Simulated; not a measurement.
## Relaxing Li2Ge

Method: DFT PBE, scalar-relativistic, plane waves, PAW. Cutoff 420 eV, Γ-centred k mesh, Gaussian smearing, no spin polarisation in the final step.

The start is a random cell of Li2Ge with space group P222_1 (No. 17), drawn with lower limits on the distances.

```
CELL_PARAMETERS angstrom
4.13012 0.00000 0.00000
0.00000 4.39549 0.00000
0.00000 0.00000 5.95514
ATOMIC_POSITIONS crystal
Li 0.33333 0.23760 0.50000
Li 0.33333 0.76240 0.50000
Li 0.66667 0.23760 0.00000
Li 0.66667 0.76240 0.00000
Ge 0.50000 0.37724 0.75000
Ge 0.50000 0.62276 0.25000
```

Steps on the 4×4×4 mesh (6 atoms). 12 of 22 steps are shown, and the free energy counts from the last. Trial steps that were taken back and renewals of the plane-wave basis can be among the rows.

```tsv
step	ΔF (meV/atom)	V (Å³/atom)	P (GPa)	largest force component (eV/Å)
1	2036.5	18.02	26.74	6.147
3	850.0	19.21	7.83	2.019
5	460.7	19.19	0.29	0.404
7	342.9	17.34	-0.03	0.290
9	241.3	15.74	0.31	0.118
11	79.4	14.23	1.79	0.310
12	63.9	14.05	3.06	0.308
14	45.0	14.47	0.52	0.245
16	24.0	14.41	0.14	0.130
18	15.3	14.34	0.12	0.015
20	0.6	14.62	0.35	0.051
22	0.0	14.75	0.00	0.004
```

Steps on the 6×6×6 mesh (3 atoms). 5 of 5 steps are shown, and the free energy counts from the last.

```tsv
step	ΔF (meV/atom)	V (Å³/atom)	P (GPa)
1	60.5	14.68	1.76
2	20.6	14.83	1.92
3	0.7	15.32	0.23
4	0.4	15.38	-0.01
5	0.0	15.38	0.05
```

Steps on the 12×12×16 mesh (3 atoms). 5 of 6 steps are shown, and the free energy counts from the last.

```
step  ΔF (meV/atom) V (Å³/atom) P (GPa)
   1           19.3        15.38    -0.66
   2            0.6        15.08    -0.20
   3            0.3        14.94     0.22
   4            0.0        15.02     0.00
   6            0.0        15.02     0.00
```

A final relaxation ran on a 12×12×16 mesh. The relaxed crystal, P6/mmm (No. 191):

```cif
data_structure
_symmetry_space_group_name_H-M 'P6/mmm'
_symmetry_Int_Tables_number 191
_cell_length_a 4.3881
_cell_length_b 4.3881
_cell_length_c 2.7015
_cell_angle_alpha 90.000
_cell_angle_beta 90.000
_cell_angle_gamma 120.000
_cell_volume 45.05
loop_
_atom_site_label
_atom_site_type_symbol
_atom_site_symmetry_multiplicity
_atom_site_Wyckoff_symbol
_atom_site_fract_x
_atom_site_fract_y
_atom_site_fract_z
_atom_site_occupancy
Li1 Li 2 c 0.33333 0.66667 0.00000 1
Ge1 Ge 1 b 0.00000 0.00000 0.50000 1
```

| Quantity | Value |
| --- | --- |
| Volume per atom | 15.02 Å³ |
| Density | 3.19 g/cm³ |
| Energy over the elements | -0.33 eV/atom |
| Gap on the 12×12×16 mesh | 0 eV (a metal) |

Energies over the elements count from the elements' standard structures at the same level, with no empirical corrections.

The final run used a 12×12×16 mesh on its 3-atom cell and 0.10 eV smearing. The k mesh leaves about 4 meV/atom of noise in metals.

A structure relaxed within its symmetry needn't be a true minimum.

Cost: 3 runs of about 3.5 core-minutes in all, on Arm Neoverse V1 (shared hosts).